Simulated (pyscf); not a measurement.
## Hydrogen abstraction: F–N•–F + F–SiH₃ → F–NH–F + F–SiH₂•

Gas phase, doublet surface, charge 0. Bonds broken: Si5–H6. Bonds formed: N2–H6. Optimised with ωB97X-D3(BJ)/def2-SVP in PySCF.

Transition state (Å):

```xyz
8

F      0.5736     0.3871     1.3233
N     -0.7545     0.1116     1.5318
F     -0.7711    -1.2384     1.7161
F     -2.4091    -0.2807    -2.1553
Si    -0.9883     0.0465    -1.4337
H     -1.1444     0.1777     0.3477
H     -0.0458    -1.0796    -1.6799
H     -0.4693     1.3419    -1.9547
```

One imaginary mode, 1860i cm⁻¹; descent along it reached the two sides named.

| bond | change | reactant side (Å) | saddle | product side |
|---|---|---|---|---|
| Si5–H6 | breaks | 1.485 | 1.793 | 2.9 |
| N2–H6 | forms | 3.5 | 1.248 | 1.034 |

Electronic energies relative to the separated reactants (eV):

```tsv
level	barrier	reaction energy
ωB97X-D3(BJ)/def2-TZVP	1.14	+0.94
PBE/def2-TZVP	0.73	+0.76
r²SCAN/def2-TZVP	0.89	+0.87
B3LYP-D3(BJ)/def2-TZVP	0.97	+0.85
PBE0-D3(BJ)/def2-TZVP	0.93	+0.79
M06-2X/def2-TZVP	1.03	+0.71
ωB97M-D3(BJ)/def2-TZVP	1.12	+0.85
HF/def2-TZVP	1.99	+1.11
```

With ωB97M-D3(BJ)/def2-TZVP energies and thermal terms (ideal gas, 1 atm, RRHO with modes under 100 cm⁻¹ raised to 100, one conformer, R ln 2 for chiral ones without a mode under 150 cm⁻¹), in eV:

```json
[
 {"T (K)": "298", "ΔH‡": "1.07", "ΔG‡": "1.48", "ΔH": "+0.95", "ΔG": "+0.91"},
 {"T (K)": "600", "ΔH‡": "1.11", "ΔG‡": "1.88", "ΔH": "+0.94", "ΔG": "+0.86"},
 {"T (K)": "900", "ΔH‡": "1.14", "ΔG‡": "2.26", "ΔH": "+0.93", "ΔG": "+0.83"},
 {"T (K)": "1200", "ΔH‡": "1.18", "ΔG‡": "2.63", "ΔH": "+0.92", "ΔG": "+0.79"}
]
```

At PBE this geometry lies under the product side: in single points on another level's saddle the reverse barrier vanishes, and the forward threshold there is about the reaction energy. This is the saddle that the search found; another between the same sides may lie lower. The angle at the transferred H is 156°.
